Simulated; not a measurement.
Input file for the program: R-CCSD(T)/aug-cc-pVDZ on CH5N (SMILES CN) with ghost functions, monomers drawn apart or pushed together.

Input:
```yaml
crystal:
  periodic: [false, false, false]
  atoms:
    - {symbol: C, position_ang: [-0.60473461, 0.50522695, 5.09804995]}
    - {symbol: N, position_ang: [0.57716772, -0.31316298, 4.84257216]}
    - {symbol: H, position_ang: [-0.74698118, 0.61429586, 6.17463932]}
    - {symbol: H, position_ang: [-1.48547578, -0.00382201, 4.70369276]}
    - {symbol: H, position_ang: [-0.57848152, 1.51516226, 4.66191370]}
    - {symbol: H, position_ang: [1.41184855, 0.14062048, 5.19326581]}
    - {symbol: H, position_ang: [0.70356745, -0.44544754, 3.84624182]}
basis:
  gaussian:
    orbitals: aug-cc-pVDZ
    ghost_atoms:
      - {symbol: C, position_ang: [0.25606074, -0.65223593, 0.03552309]}
      - {symbol: C, position_ang: [-0.09763162, 0.42388681, 0.42229838]}
      - {symbol: H, position_ang: [0.56814363, -1.60838417, -0.30810510]}
      - {symbol: H, position_ang: [-0.41640434, 1.37658497, 0.76902826]}
magnetization: {spin_polarized: false}
correlation: {method: ccsd_t, electrons: outside_noble_gas}
scf: {lower_state_search: off}
```

The head of its log:

```
WARN dft: RAYON_NUM_THREADS=1 ignored (pool sized by the plan → 1); use --threads N
Functional definition: HF
these checks for a lower state are left out or cut short: stability, starts, cluster_reference, orbital_swaps, neighbouring_geometries, increment
integrals: 0.40 GiB planned
1305 factors; integrals over basis functions are off by at most 9.3e-4 eV
mean field: 0.33 GiB planned
mean field evaluation 1: about -2588.9556 eV, gradient 3.2e1 eV
mean field evaluation 2: about -2588.9559 eV, gradient 3.2e1 eV
mean field evaluation 4: about -2591.3367 eV, gradient 2.6e0 eV
mean field evaluation 8: about -2591.3612 eV, gradient 1.8e-4 eV
mean field -2591.36117891 eV, -95.2307668372 hartree, gradient 2.2e-6 eV, S^2 0.000000; 0 other end points of the search recorded, 0 dependent functions left out
2 core orbitals not correlated
reference -2591.36117891 eV, -95.2307668372 hartree; 7, 7 occupied and 146, 146 virtual orbitals, 1305 factors
```

Task: Predict the final total energy.

Result: -95.6135 hartree (reference determinant -95.2308, T1 diagnostic 0.009).
